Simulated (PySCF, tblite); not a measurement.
# C3H5FO: protonation, NMR shifts, part 2 of 2

tblite 0.8.0 and PySCF 2.14.0. Atoms count from 0.

### Step 12. Protonation: B3LYP-D3(BJ)/def2-TZVP

This step combines the energies above: geometries from PBE0-D3(BJ)/def2-SVP, zero-point and thermal terms from PBE0-D3(BJ)/def2-SVP.

The job: settings as JSON, then the geometry in Å.

```
{"job": {"kind": "pa", "geom": {"xc": "PBE0", "basis": "def2-SVP", "d3": "d3bj", "grid": 1}, "hess": 1, "level": {"xc": "B3LYP", "basis": "def2-TZVP", "d3": "d3bj"}}, "charge": 0, "multiplicity": 1}
F     -0.035322     1.896174    -0.028775
C     -0.017454     0.608495    -0.472404
C      1.035112    -0.298958     0.159724
O      0.034940    -1.225782     0.574306
C     -1.013532    -0.339290     0.191591
H     -0.034889     0.617143    -1.573717
H      1.785912    -0.753085    -0.508156
H      1.546700     0.193740     1.006957
H     -1.518214     0.133063     1.054404
H     -1.765865    -0.822876    -0.453557
```

Output (the driver's rows laid out field by field):

```text
protonation site by site, B3LYP-D3(BJ)/def2-TZVP // PBE0-D3(BJ)/def2-SVP

row 1
  formula                 C3H6FO
  charge                  1
  multiplicity            1
  smiles                  FC1C[OH+]C1
  kept                    yes
  pieces                  1
  point_group             Cs
  atom                    3
  element                 O
  electronic              814.01
  enthalpy                786.29
  free_energy             754.78
  share_gas               1.0
```

Run time: 9.8 min. Hardware: 1 thread of Intel Xeon at 2.50GHz, shared host; peak memory 0.61 GiB.

Energy given off on adding a proton (kJ/mol, gas phase, 298 K for the thermal columns):

| site | product | electronic | enthalpy | free energy |
| --- | --- | --- | --- | --- |
| O3 | FC1C[OH+]C1 | 814.0 | 786.3 | 754.8 |

### Step 13. NMR shifts: GIAO PBE0/pcSseg-1

Settings changed since step 12:

```diff
@@ -1,2 +1,2 @@
-{"job": {"kind": "pa", "geom": {"xc": "PBE0", "basis": "def2-SVP", "d3": "d3bj", "grid": 1}, "hess": 1, "level": {"xc": "B3LYP", "basis": "def2-TZVP", "d3": "d3bj"}}, "charge": 0, "multiplicity": 1}
+{"job": {"kind": "nmr", "xc": "PBE0", "basis": "pcSseg-1", "pop": false}, "charge": 0, "multiplicity": 1}
 F     -0.035322     1.896174    -0.028775
```

Method: GIAO PBE0/pcSseg-1 NMR shielding, non-relativistic, gas phase.

Log:

```text
coarse grid: 8536 points
cycle   1  E = -291.8754778126  dE =  7.046e-01  |g| = 6.672e-01  |ddm| = 2.663e+00
cycle   2  E = -291.7819654269  dE =  9.351e-02  |g| = 1.007e+00  |ddm| = 1.125e+00
cycle   3  E = -291.9505783015  dE = -1.686e-01  |g| = 6.072e-02  |ddm| = 7.170e-01
cycle   4  E = -291.9511258005  dE = -5.475e-04  |g| = 3.144e-02  |ddm| = 5.005e-02
cycle   5  E = -291.9512879352  dE = -1.621e-04  |g| = 7.176e-03  |ddm| = 2.042e-02
cycle   6  E = -291.9512946465  dE = -6.711e-06  |g| = 2.578e-03  |ddm| = 5.768e-03
final grid: 83296 points
cycle   7  E = -291.9986712956  dE = -1.749e-05  |g| = 1.084e-02  |ddm| = 1.987e-02
cycle   8  E = -291.9986418932  dE =  2.940e-05  |g| = 1.698e-02  |ddm| = 1.513e-02
cycle   9  E = -291.9986914054  dE = -4.951e-05  |g| = 5.651e-04  |ddm| = 9.765e-03
cycle  10  E = -291.9986914701  dE = -6.475e-08  |g| = 1.735e-04  |ddm| = 6.386e-04
cycle  11  E = -291.9986914767  dE = -6.586e-09  |g| = 3.502e-05  |ddm| = 1.485e-04
cycle  12  E = -291.9986914768  dE = -1.419e-10  |g| = 1.977e-05  |ddm| = 2.751e-05
converged SCF energy = -291.9986914768

GIAO shielding tensors (ppm)
atom      isotropic    diamagn.    paramagn.     s11        s22        s33       span
  0 F      368.904     471.490    -102.586    343.080    381.291    382.340     39.260
  1 C       98.506     243.589    -145.083     64.969     86.089    144.460     79.491
  2 C      104.269     247.537    -143.268     75.942     86.520    150.346     74.404
  3 O      343.023     395.009     -51.986    276.625    355.692    396.753    120.129
  4 C      104.264     247.535    -143.271     75.924     86.507    150.362     74.438
  5 H       25.985      28.876      -2.891     21.883     26.000     30.071      8.188
  6 H       26.596      28.699      -2.103     24.025     25.090     30.674      6.649
  7 H       26.469      28.719      -2.250     23.904     25.550     29.953      6.049
  8 H       26.469      28.719      -2.250     23.905     25.549     29.953      6.048
  9 H       26.596      28.703      -2.107     24.025     25.089     30.674      6.649
```

It took 16 s on 1 thread of Intel Xeon at 2.50GHz, shared host; peak memory 0.54 GiB.

Shifts follow as δ = σ(reference) − σ, with reference shieldings (ppm) from runs at the same level and on the same kind of geometry: ¹H TMS 31.27, ¹³C TMS 184.4, ¹⁹F CFCl3 177.2, ¹⁷O H2O 334.6. The references are single molecules in the gas phase, so shifts against H2O, NH3, PH3, H3PO4 or CFCl3 are not on the usual liquid scales and can be off by tens of ppm. Atoms listed in one row are averaged.

| atoms | environment | σ (ppm) | δ (ppm) | δ scaled to CDCl3 |
| --- | --- | --- | --- | --- |
| C1 | sp3 CH bonded to F | 98.5 | 85.9 | 82.9 |
| C2, C4 | sp3 CH2 bonded to O | 104.3 | 80.1 | 77.3 |
| H5 | hydrogen on an sp3 CH bonded to F | 25.98 | 5.28 | 5.22 |
| H7, H8 | hydrogen on an sp3 CH2 bonded to O | 26.47 | 4.80 | 4.76 |
| H6, H9 | hydrogen on an sp3 CH2 bonded to O | 26.60 | 4.67 | 4.64 |
| F0 | fluorine on an sp3 carbon | 368.9 | -191.7 | – |
| O3 | ether oxygen | 343.0 | -8.5 | – |

The scaled column applies a straight-line fit of computed shieldings to shifts measured in CDCl3, and one for carbons that bear F (root-mean-square error 0.21 ppm for H, 2.0 ppm for C).

Ring of atoms C1, C2, O3, C4: NICS(0) 0.6, NICS(1) 0.9, NICS(1)zz 3.2 ppm (means of both faces; NICS(1) differs between them: -0.1 and 2.0).

### Step 14. NMR shifts (C3H6FO+): GIAO PBE0/pcSseg-1

The job: settings as JSON, then the geometry in Å.

```
{"job": {"kind": "nmr", "xc": "PBE0", "basis": "pcSseg-1", "pop": false}, "charge": 1, "multiplicity": 1}
F     -0.063689     1.782230     0.382129
C     -0.028012     0.664904    -0.364655
C      1.091504    -0.292460     0.052119
O      0.066079    -1.339182     0.378183
C     -1.051686    -0.381451     0.083153
H     -0.054178     0.922308    -1.433640
H      1.759596    -0.702049    -0.714599
H      1.624845     0.020460     0.959731
H     -1.582773    -0.112707     1.006099
H     -1.705279    -0.846054    -0.664450
H      0.097407    -1.790949     1.244252
```

Method: GIAO PBE0/pcSseg-1 NMR shielding, non-relativistic, gas phase.

Log:

```text
coarse grid: 9152 points
cycle   1  E = -292.2031793633  dE =  9.682e-01  |g| = 5.360e-01  |ddm| = 2.720e+00
cycle   2  E = -292.1679817139  dE =  3.520e-02  |g| = 7.472e-01  |ddm| = 8.150e-01
cycle   3  E = -292.2551711254  dE = -8.719e-02  |g| = 6.589e-02  |ddm| = 4.660e-01
cycle   4  E = -292.2558409186  dE = -6.698e-04  |g| = 1.300e-02  |ddm| = 4.567e-02
cycle   5  E = -292.2558698102  dE = -2.889e-05  |g| = 5.302e-03  |ddm| = 1.320e-02
cycle   6  E = -292.2558754130  dE = -5.603e-06  |g| = 1.269e-03  |ddm| = 3.803e-03
final grid: 88672 points
cycle   7  E = -292.3037713097  dE = -2.294e-05  |g| = 1.190e-02  |ddm| = 1.905e-02
cycle   8  E = -292.3037396511  dE =  3.166e-05  |g| = 1.814e-02  |ddm| = 1.435e-02
cycle   9  E = -292.3037973276  dE = -5.768e-05  |g| = 9.950e-04  |ddm| = 8.458e-03
cycle  10  E = -292.3037975357  dE = -2.081e-07  |g| = 1.809e-04  |ddm| = 7.847e-04
cycle  11  E = -292.3037975414  dE = -5.698e-09  |g| = 7.018e-05  |ddm| = 1.411e-04
cycle  12  E = -292.3037975421  dE = -6.531e-10  |g| = 2.192e-05  |ddm| = 4.939e-05
converged SCF energy = -292.3037975421

GIAO shielding tensors (ppm)
atom      isotropic    diamagn.    paramagn.     s11        s22        s33       span
  0 F      361.881     469.900    -108.019    334.977    358.209    392.456     57.479
  1 C      102.092     244.432    -142.340     78.159     89.520    138.598     60.439
  2 C       78.594     249.577    -170.983     21.376     63.203    151.204    129.829
  3 O      316.843     394.006     -77.163    252.488    344.881    353.161    100.673
  4 C       78.576     249.580    -171.003     21.342     63.181    151.206    129.865
  5 H       25.377      27.393      -2.016     20.880     25.348     29.904      9.023
  6 H       24.691      26.915      -2.224     21.598     23.836     28.639      7.041
  7 H       24.710      27.839      -3.129     21.221     24.594     28.316      7.094
  8 H       24.710      27.853      -3.143     21.220     24.595     28.314      7.094
  9 H       24.690      26.929      -2.239     21.597     23.836     28.638      7.041
 10 H       26.691      28.619      -1.928     19.265     20.680     40.128     20.863
```

Wall time 17 s (1 thread of Intel Xeon at 2.50GHz, shared host); peak memory 0.56 GiB.

The references, computed at this level on geometries of the same kind, shield at (ppm): ¹H TMS 31.27, ¹³C TMS 184.4, ¹⁹F CFCl3 177.2, ¹⁷O H2O 334.6. Their shielding less the atom's gives the shift. The references are single molecules in the gas phase, so shifts against H2O, NH3, PH3, H3PO4 or CFCl3 are not on the usual liquid scales and can be off by tens of ppm. Atoms listed in one row are averaged.

| atoms | environment | σ (ppm) | δ (ppm) |
| --- | --- | --- | --- |
| C2, C4 | carbon bonded to C, O, 2 H | 78.6 | 105.8 |
| C1 | carbon bonded to 2 C, F, H | 102.1 | 82.3 |
| H6, H9 | hydrogen on a carbon bonded to C, O | 24.69 | 6.58 |
| H7, H8 | hydrogen on a carbon bonded to C, O | 24.71 | 6.56 |
| H5 | hydrogen on a carbon bonded to 2 C, F | 25.38 | 5.89 |
| H10 | hydrogen on an oxygen bonded to 2 C | 26.69 | 4.58 |
| F0 | fluorine bonded to C | 361.9 | -184.6 |
| O3 | oxygen bonded to 2 C, H | 316.8 | 17.7 |

Ring of atoms C1, C2, O3, C4: NICS(0) -2.3, NICS(1) 0.6, NICS(1)zz 2.8 ppm (means of both faces; NICS(1) differs between them: -0.7 and 1.8).

The two faces differ (NICS(1)zz 5.7 and 0.0 ppm).

### Step 15. Spectra of the species

The job: settings as JSON, then the geometry in Å.

```
{"job": {"kind": "pa", "geom": {"xc": "PBE0", "basis": "def2-SVP", "d3": "d3bj", "grid": 1}, "hess": 1, "level": {"xc": "B3LYP", "basis": "def2-TZVP", "d3": "d3bj"}, "spectra": true}, "charge": 0, "multiplicity": 1}
F     -0.035322     1.896174    -0.028775
C     -0.017454     0.608495    -0.472404
C      1.035112    -0.298958     0.159724
O      0.034940    -1.225782     0.574306
C     -1.013532    -0.339290     0.191591
H     -0.034889     0.617143    -1.573717
H      1.785912    -0.753085    -0.508156
H      1.546700     0.193740     1.006957
H     -1.518214     0.133063     1.054404
H     -1.765865    -0.822876    -0.453557
```

Log:

```text
nmr FC1COC1 +0: GIAO PBE0/pcSseg-1 NMR shielding, non-relativistic, gas phase
nmr FC1C[OH+]C1 +1: GIAO PBE0/pcSseg-1 NMR shielding, non-relativistic, gas phase
```

Wall time 33 s (1 thread of Intel Xeon at 2.50GHz, shared host); peak memory 0.56 GiB.

This step only lists the spectra that were run on the species above.

### Step 16. What came out

What follows sums up all 2 parts.

```
                                                               quantity                  value
                              strongest single infrared mode (GFN2-xTB)   1150 cm⁻¹, 77 km/mol
                                           zero-point energy (GFN2-xTB)          48.2 kcal/mol
                                                            point group                     Cs
                                   rotational constants (main isotopes)  11.05, 4.55, 3.66 GHz
                     proton affinity (−ΔH), O3 (B3LYP-D3(BJ)/def2-TZVP)           786.3 kJ/mol
¹³C shifts against TMS (PBE0/pcSseg-1, means over atoms taken as alike)         85.9, 80.1 ppm
 ¹H shifts against TMS (PBE0/pcSseg-1, means over atoms taken as alike)   5.28, 4.80, 4.67 ppm
                               ¹⁹F shifts against CFCl3 (PBE0/pcSseg-1)             -191.7 ppm
                                 ¹⁷O shifts against H2O (PBE0/pcSseg-1)               -8.5 ppm
```

What this shows: No mode is imaginary among the 24: a minimum at this level. The strongest single mode, at 1150 cm⁻¹, is spread over many atoms; the largest shares are those of C1, H5. Unscaled tight-binding wavenumbers are off by several per cent, some by more. Its intensities can rank the bands wrongly. Relaxing lowered the energy by 0.020 eV in 4 steps; the close pair that moved most is C4–H8, from 1.093 to 1.106 Å (PBE0/def2-SVP). The proton affinity (−ΔH) at O3 is 786.3 kJ/mol at B3LYP-D3(BJ)/def2-TZVP; zero-point and thermal terms move it by -27.7 kJ/mol from the electronic value. The most deshielded carbon is C1 (sp3 CH bonded to F), at 85.9 ppm: deshielded by the electronegative neighbour. H5 (hydrogen on an sp3 CH bonded to F) lies farthest downfield among hydrogen, at 5.28 ppm; its carbon carries F, hence the downfield position. At PBE0/pcSseg-1: The largest span, 120 ppm, is at O3, where the paramagnetic term is -52 ppm.
